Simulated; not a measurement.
Isomers of C4H4O2, relaxed with PBE0-D4/def2-TZVP; electronic energies, one conformer each and not always the lowest. Functionals use def2-TZVPP; CBS adds triple-zeta CCSD(T) − MP2 to the MP2 limit of def2-TZVPP and def2-QZVPP.

**Question.** Order them by energy at frozen-core CCSD(T)/CBS, lowest first. (Estimate.)
A. `O=C1C=CCO1`
B. `C#CCC(=O)O`
C. `OC=C=C1CO1`
D. `C=C1CC(=O)O1`

**Answer.** A (0.0 kJ/mol), D (74.2 kJ/mol), B (100.2 kJ/mol), C (319.6 kJ/mol).

**Question.** How do MP2/CBS(def2), PBE-D4, ωB97M-V, HF/CBS(def2) place them (kJ/mol, against `O=C1C=CCO1`)? (An estimate is asked.)

**Answer.** Computed: 
| isomer | MP2/CBS(def2) | PBE-D4 | ωB97M-V | HF/CBS(def2) |
| --- | --- | --- | --- | --- |
| `OC=C=C1CO1` | 321.3 | 292.1 | 318.5 | 353.2 |
| `C=C1CC(=O)O1` | 75.0 | 64.0 | 68.5 | 83.9 |
| `C#CCC(=O)O` | 93.4 | 121.4 | 106.3 | 98.3 |

Wall times of runs on species here: CCSD(T)/def2-TZVPP single point (4 runs), 2.4 to 2.9 min each. They ran on 4 threads of Arm Neoverse V1 (where recorded). Some shared hosts; development build.
